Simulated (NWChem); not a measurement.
**r2SCAN/6-311G(d,p) run of BH3SO (SMILES OBS)**

What is the vertical ionisation energy of BH3SO at r2SCAN/6-311G**? 

The calculation is run with NWChem 7.3.0.

6 further runs of the same task are left out: 1 that didn't finish, 5 set aside as unsound or not needed.

## Step 1: The system as given

BH3SO has 6 atoms, charge 0, and is taken as a singlet. As SMILES, `OBS`. The shape is that of a PBE0-D4/def2-TZVP optimisation. This is one conformer, not always the lowest.

Bond lengths: O1–B2 1.351 Å, B2–S3 1.813 Å, O1–H4 0.961 Å, B2–H5 1.193 Å, S3–H6 1.340 Å. Angles: O1–B2–S3 121.4°, O1–B2–H5 118.0°, S3–B2–H5 120.6°, B2–O1–H4 115.3°, B2–S3–H6 96.0°.

## Step 2: The energy at r2SCAN/6-311G(d,p)

struct.nw reads:

```
start struct
title "BH3OS"
memory stack 880 mb heap 220 mb global 1100 mb
charge 0

geometry noautosym nocenter noautoz
 O    -1.104400   -0.090400   -1.001800
 B     0.054600    0.169700   -0.358100
 S     0.336900   -0.392500    1.342100
 H    -1.753100   -0.587100   -0.495400
 H     0.894300    0.783600   -0.941900
 H     1.571700    0.116600    1.455100
end

basis spherical bse
 * library 6-311G**
end

dft
 xc r2scan
 grid fine
 convergence energy 1e-08
 iterations 100
 mulliken
 print low
end

task dft energy
```

Launch:

```
$ nwchem struct.nw > struct.out
```

Output, shortened:

```text
[...]
 d= 0,ls=0.0,diis     1   -500.0323435740 -5.89D+02  1.13D-02  9.43D-01     1.1
[...]
 d= 0,ls=0.0,diis    10   -500.0961524303 -9.92D-09  6.05D-07  5.34D-09     8.8
         Total DFT energy =     -500.096152430318
      One electron energy =     -864.927766389012
           Coulomb energy =      315.497139610238
    Exchange-Corr. energy =      -39.434400561164
 Nuclear repulsion energy =       88.768874909621
[...]
      Total Density - Mulliken Population Analysis
     ---------------------------------------------
    Atom       Charge   Shell Charges
 -----------   ------   -------------------------------------------------------
    1 O    8     8.30   1.08  0.91  0.97  1.01  2.08  0.74  1.50  0.01
    2 B    5     4.89   1.13  0.85  0.46  0.66  1.01  0.27  0.35  0.16
    3 S   16    16.16   0.77  1.19  0.94  1.05  1.07  0.85  1.86  4.03  1.03  2.67  0.66  0.04
    4 H    1     0.74   0.27  0.37  0.04  0.07
    5 H    1     1.01   0.26  0.57  0.15  0.02
    6 H    1     0.90   0.24  0.54  0.08  0.04
[...]
```

It took 9.6 s on 1 thread of Intel Xeon Platinum 8488C (Sapphire Rapids), shared host; peak memory 0.11 GiB.

## Step 3: The doublet cation, same level

geom.nw reads:

```
START geom
TITLE "BH3OS"
memory total 2200 mb
charge 1
GEOMETRY units angstrom noautosym nocenter noautoz
  O    -1.104400   -0.090400   -1.001800
  B     0.054600    0.169700   -0.358100
  S     0.336900   -0.392500    1.342100
  H    -1.753100   -0.587100   -0.495400
  H     0.894300    0.783600   -0.941900
  H     1.571700    0.116600    1.455100
END
BASIS "ao basis" spherical bse
  * library 6-311G**
END
DFT
  xc r2scan
  mult 2
  grid fine
  convergence energy 1e-08
  iterations 100
  mulliken
  print low
END
TASK dft energy
```

Launch:

```
$ nwchem geom.nw > geom.out
```

Output, shortened:

```text
[...]
 d= 0,ls=0.0,diis     1   -499.4481958217 -5.88D+02  1.21D-02  9.59D-01     1.5
[...]
 d= 0,ls=0.5,diis    42   -499.7178391248 -8.62D-09  5.01D-08  2.68D-08    55.8
[...]
         Total DFT energy =     -499.717839131524
      One electron energy =     -855.830440996834
           Coulomb energy =      306.470324399054
    Exchange-Corr. energy =      -39.126597443364
 Nuclear repulsion energy =       88.768874909621
[...]
      Total Density - Mulliken Population Analysis
     ---------------------------------------------
    Atom       Charge   Shell Charges
 -----------   ------   -------------------------------------------------------
    1 O    8     8.15   1.09  0.91  0.96  1.03  2.07  0.74  1.36  0.01
    2 B    5     4.92   1.13  0.85  0.46  0.69  1.03  0.29  0.31  0.15
    3 S   16    15.55   0.78  1.19  0.94  1.05  1.16  0.80  1.86  4.03  1.00  2.43  0.27  0.05
    4 H    1     0.70   0.26  0.36  0.02  0.07
    5 H    1     0.87   0.26  0.56  0.04  0.02
    6 H    1     0.80   0.23  0.51  0.03  0.03
[...]
      <S2> =      0.7590 (Exact =     0.7500)
[...]
```

It took 58 s on 1 thread of Intel Xeon Platinum 8488C (Sapphire Rapids), shared host; peak memory 0.11 GiB.

## Step 4: What came out

At r2SCAN/6-311G**:

```
                                          quantity          value
                       singlet BH3SO: total energy  -500.09615 Eh
                      doublet cation: total energy  -499.71784 Eh
                              doublet cation: ⟨S²⟩          0.759
vertical ionisation energy (to the doublet cation)      10.294 eV
```

**Reading.** Removing an electron at fixed nuclei costs 10.29 eV (993 kJ/mol). Mulliken charges (doublet cation) run from -0.15 on O1 to +0.45 on S3; they depend strongly on the basis.
